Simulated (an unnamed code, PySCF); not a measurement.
Wanted: the gas-phase enthalpy of formation of [SiH3]c1cccnc1 at 298 K. Reaction (SMILES): [SiH3]c1cccnc1 [pyridin-3-ylsilane] + 6 C (CH4) + N (NH3) → 2 C=C (C2H4) + C=N (CH3N) + 2 CC (C2H6) + CN (CH5N) + C[SiH3]; bond separation energy.

Each molecule is optimised on its own at B3LYP-D3(BJ)/def2-TZVP (unnamed code). Cores are frozen in the correlated levels unless marked. UHF or UKS for open shells. No spin-orbit coupling. No relativistic terms. Basis-set limits of correlation are two-point, X^-3; Hartree-Fock from the larger set. [CCSD(T)-MP2]/basis is that difference in the basis named. Unstable Hartree-Fock reference: [SiH3]c1cccnc1. Thermal terms are rigid-rotor harmonic-oscillator values from B3LYP-D3(BJ) frequencies (PySCF) at 298.15 K and 1 atm. 1 Eh = 627.5095 kcal/mol. PBE is always shown; the other two functionals were drawn at random. The atomisation route leaves out scalar relativity and anharmonic zero-point terms, the atoms' spin-orbit terms, and in the frozen-core level the core correlation. Atomic data: G2/97 table in ASE, which holds older values for B and Si.

Tabulated enthalpies of formation of the partners: C (CH4) -17.8 kcal/mol, ATcT 1.112; C=C (C2H4) 12.6 kcal/mol, ATcT 1.112; C=N (CH3N) 21.2 kcal/mol, ATcT 1.112; CC (C2H6) -20.0 kcal/mol, ATcT 1.112; CN (CH5N) -5.0 kcal/mol, ATcT 1.112; C[SiH3] -7.0 kcal/mol, G2/97 table; N (NH3) -10.9 kcal/mol, ATcT 1.112. G2/97 and CRC values are older and not checked against later work.

```csv
level,computed ΔH of the reaction (kcal/mol),ΔHf by atomisation and measured atoms (kcal/mol)
PBE/def2-TZVPD (unnamed code),71.2,3.3
PBE0-D4/def2-TZVPD (unnamed code + dftd4),72.7,24.0
wB97M-V/def2-TZVPD (unnamed code),67.7,38.3
"RI-MP2/CBS(cc-pV(T+d)Z,cc-pV(Q+d)Z)+[CCSD(T)-MP2]/cc-pV(T+d)Z (unnamed code)",67.9,45.4
```

Question: Derive ΔHf from the reaction at each level, and compare how far the levels part by the two routes.

Answer: 
The partners sum to 112.1 kcal/mol (products minus other reactants), so ΔHf = (112.1 - ΔH):
- PBE/def2-TZVPD: 40.9
- PBE0-D4/def2-TZVPD: 39.4
- wB97M-V/def2-TZVPD: 44.4
- RI-MP2/CBS(cc-pV(T+d)Z,cc-pV(Q+d)Z)+[CCSD(T)-MP2]/cc-pV(T+d)Z: 44.2
All levels span 5.0 kcal/mol by the reaction and 42.1 by atomisation; without PBE they span 5.0 and 21.4. The target has no sound value in the tables used.
